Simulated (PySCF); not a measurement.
C3H8FS (charge +1).
Z-matrix (Å and degrees, GFN2-xTB geometry), rows numbered from 1:
```
C 
S   1  1.8078
C   2  1.8077  1  100.49
C   2  1.8544  1   99.05  3   101.01
F   4  1.3437  2  108.55  1   -51.06
H   1  1.0867  2  108.01  3    67.03
H   1  1.0870  2  110.63  3   -53.80
H   1  1.0872  2  108.47  3  -175.08
H   3  1.0871  2  108.32  1   175.11
H   3  1.0867  2  108.12  1   -67.04
H   3  1.0871  2  110.65  1    53.91
H   4  1.0937  2  108.88  1  -170.06
H   4  1.0935  2  108.71  1    67.87
```

The closed-shell SCF was solved with PySCF and density fitting under several settings on one GFN2-xTB geometry (grid level 2 and gas phase unless stated).

| settings | basis functions | SCF cycles | E (Eh) | HOMO (eV) | LUMO (eV) |
| --- | --- | --- | --- | --- | --- |
| PBE0/pcSseg-1 | 132 | 12 | -616.4596 | -14.82 | -5.31 |
| PBE0/def2-SVPD | 174 | 12 | -616.2353 | -14.75 | -5.32 |
| BLYP/STO-3G, IEF-PCM acetonitrile | 37 | 13 | -609.6206 | -5.26 | 1.64 |

Problem. Estimate the row for these settings: PBE0/6-31++G**.

Solution. 
| settings | basis functions | SCF cycles | E (Eh) | HOMO (eV) | LUMO (eV) |
| --- | --- | --- | --- | --- | --- |
| PBE0/6-31++G** | 142 | 12 | -616.5001 | -14.75 | -5.37 |

Problem. Over all rows, what range does the HOMO–LUMO gap span?

Solution. From 6.90 eV (BLYP/STO-3G, IEF-PCM acetonitrile) to 9.51 eV (PBE0/pcSseg-1). The functional of the narrowest has no exact exchange, that of the widest 25 % exact exchange.

Problem. Compare two rows with the functional PBE0: PBE0/6-31++G** and PBE0/def2-SVPD. Which energy is lower, and by how much?

Solution. PBE0/6-31++G** (142 functions) lies 0.2648 Eh or 166 kcal/mol below PBE0/def2-SVPD (174 functions). The smaller set gives the lower energy; the two sets aren't nested, so the variational bound doesn't order them by size.

Whole jobs, the steps after the SCF included, on one thread of an Intel Xeon at 2.70 GHz, on a shared host:

```tsv
settings	work after the SCF	wall time	peak memory
PBE0/pcSseg-1	shieldings, charges and field gradients	16 s	0.63 GiB
PBE0/def2-SVPD	6 singlets by full TDDFT, 2 Tamm–Dancoff triplets, polarisability	23 s	0.73 GiB
BLYP/STO-3G, IEF-PCM acetonitrile	shieldings, charges and field gradients	5.1 s	0.43 GiB
PBE0/6-31++G**	25 singlets by full TDDFT, polarisability	35 s	0.64 GiB
```

Cycle counts include a coarse-grid stage where the run had one. All basis functions are spherical, in the Pople sets too. Geometry: GFN2-xTB, one conformer.
